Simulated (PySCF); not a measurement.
# Frontier levels across methods

Species: C4H6F2.
Geometry (PBE0-D3(BJ)/def2-SVP, Å), atoms numbered from 1 in this order:
```xyz
12
C4H6F2 angstrom
F     -1.057   -1.896    0.559
C     -0.591   -0.854   -0.174
C      0.914   -0.580   -0.185
C      0.555    0.922   -0.201
C     -0.816    0.559    0.381
F     -0.766    0.544    1.751
H     -0.994   -0.925   -1.200
H      1.346   -0.868    0.784
H      1.519   -1.000   -1.000
H      1.157    1.601    0.419
H      0.475    1.335   -1.217
H     -1.712    1.123    0.073
```

Basis pcSseg-2 throughout (PySCF), one geometry. Geometry: PBE0-D3(BJ)/def2-SVP, one conformer, isolated molecule.

Problem. How do the orbital energies, the gap and the dipole change with the method?

Solution. 
```tsv
method	kind	HOMO (eV)	LUMO (eV)	gap (eV)	μ (D)	SCF cycles
OPBE	GGA	-7.12	-0.29	6.84	2.70	14
BLYP	GGA	-7.15	-0.32	6.83	2.83	14
PBE	GGA	-7.20	-0.32	6.88	2.79	14
B97-D	GGA	-7.24	-0.19	7.05	2.81	14
BP86	GGA	-7.31	-0.18	7.13	2.80	14
KT2	GGA	-7.33	-0.24	7.09	2.81	14
LDA	LDA	-7.36	-0.42	6.94	2.90	13
KT3	GGA	-7.36	-0.48	6.88	2.78	14
B97-2	global hybrid	-8.51	0.44	8.95	2.95	12
B3LYP	global hybrid	-8.59	0.11	8.70	3.00	12
PBE0	global hybrid	-8.79	0.41	9.20	2.97	12
mPW1PW91	global hybrid	-8.83	0.37	9.19	2.98	12
CAM-B3LYP	range-separated hybrid	-10.29	1.07	11.36	3.09	12
BHandHLYP	global hybrid	-10.33	0.91	11.24	3.19	12
wB97X-D	range-separated hybrid	-10.69	2.12	12.82	3.01	12
LC-wPBE	range-separated hybrid	-11.58	2.19	13.77	3.09	12
HF	Hartree–Fock	-12.58	2.50	15.07	3.34	10
```

The HOMO spans 5.46 eV, from OPBE down to HF, and the gap runs from 6.83 eV (BLYP) to 15.07 eV (HF). Over the methods OPBE (0 %), BLYP (0 %), PBE (0 %), B97-D (0 %), BP86 (0 %), KT2 (0 %), LDA (0 %), KT3 (0 %), B97-2 (21 %), B3LYP (20 %), PBE0 (25 %), mPW1PW91 (25 %), BHandHLYP (50 %), HF (100 %), a straight line through the gap against the share of exact exchange rises by 0.82 eV for each 10 % (correlation coefficient 0.998). The dipole ranges from 2.70 D (OPBE) to 3.34 D (HF). This basis has no diffuse functions.

Run times: 17 timed runs behind this (inputs of 12 atoms) needed 14 to 78 s of wall time each (median 38 s), on one thread of Arm Neoverse V1 or Intel Xeon 6975P-C. Among them: HF/pcSseg-2 NMR shielding, 14 s; BP86/pcSseg-2 NMR shielding, 37 s; BLYP/pcSseg-2 NMR shielding, 37 s; BHandHLYP/pcSseg-2 NMR shielding, 45 s; mPW1PW91/pcSseg-2 NMR shielding, 60 s; LC-wPBE/pcSseg-2 NMR shielding, 78 s. The times give a sense of scale, and aren't a controlled comparison. The hosts were shared with other jobs, which can slow a run.
